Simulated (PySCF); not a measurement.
CH5Si (SMILES C[SiH2-]), charge -1, singlet, at the geometry of the source list (in this run its highest filled SCF level lies above zero, so its values depend strongly on the basis, on diffuse functions most of all). Base run: BLYP/def2-SV(P) (PySCF).

PySCF was given this input:
```python
from pyscf import gto, scf, dft

mol = gto.Mole()
mol.atom = '''
    C     0.000000    0.198748   -0.787253
    Si    0.000000    0.198748    1.092916
    H     0.000000   -0.821014   -1.179150
    H    -0.883140    0.708629   -1.179150
    H     0.883140    0.708629   -1.179150
    H    -1.204844   -0.496869    1.615895
    H     1.204844   -0.496869    1.615895
'''
mol.basis = 'def2-sv(p)'
mol.charge = -1
mol.spin = 0
mol.verbose = 4
mol.symmetry = True
mol.build()

mf = dft.RKS(mol)
mf.xc = 'blyp'
mf.kernel()
mf.analyze()
```

The base run was repeated with changes; each row names its change, and settings that it needs were set with it.

```json
[
 {"change": "base", "ΔE vs base (eV)": "0.00", "point group used": "Cs", "SCF cycles": "9"},
 {"change": "symmetry = off", "ΔE vs base (eV)": "0.00", "point group used": "C1", "SCF cycles": "9"},
 {"change": "irrep_nelec = A':22 A\":4", "ΔE vs base (eV)": "18.16", "point group used": "Cs", "SCF cycles": "17"},
 {"change": "irrep_nelec = A':18 A\":8", "ΔE vs base (eV)": "10.26", "point group used": "Cs", "SCF cycles": "13"}
]
```
